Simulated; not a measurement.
The input, for the program:

```yaml
crystal:
  periodic: [false, false, false]
  atoms:
    - {symbol: Ge, position_ang: [0.000000, -0.056595, 1.214134]}
    - {symbol: As, position_ang: [0.000000, 0.056163, -1.206338]}
    - {symbol: H, position_ang: [-1.244560, 0.682142, 1.773873]}
    - {symbol: H, position_ang: [1.244554, 0.682153, 1.773873]}
    - {symbol: H, position_ang: [0.000006, -1.460284, -1.378912]}
basis:
  gaussian: {orbitals: cc-pVDZ}
total_charge: 1
magnetization: {spin_polarized: false, initial_magnetization: 1}
correlation: {active_space: {window: {electrons: 1, orbitals: 9}}}
accuracy: high
scf: {lower_state_search: off}
```

```sh
$ dft run in.yaml --threads 1 --pin off --events-out ev --progress --plain --max-ram 2393MiB
```

Output:

```
these checks for a lower state are left out or cut short: stability, starts, cluster_reference, orbital_swaps, neighbouring_geometries, increment
1478 factors; integrals over basis functions are off by at most 4.5e-9 eV
mean field evaluation 1: about -117305.3187 eV, gradient 1.2e1 eV
mean field evaluation 2: about -117305.3302 eV, gradient 1.2e1 eV
mean field evaluation 4: about -117306.1950 eV, gradient 1.6e0 eV
mean field evaluation 8: about -117306.2155 eV, gradient 8.0e-4 eV
mean field -117306.21550985 eV, -4310.9239069784 hartree, gradient 2.4e-8 eV, S^2 0.750000; 0 other end points of the search recorded, 0 dependent functions left out
reference -117306.21550985 eV, -4310.9239069784 hartree; 34, 33 occupied and 35, 36 virtual orbitals, 1478 factors
state -117306.21550985 eV, -4310.9239069784 hartree
Total energy: -117306.21550985 eV, -4310.9239069784 hartree
Checks for a lower state left out: stability, starts, cluster_reference, orbital_swaps, neighbouring_geometries, increment
```

Ran on 1 thread of Arm Neoverse V2, shared host: 2.7 s wall, 0.2 GiB peak host memory.
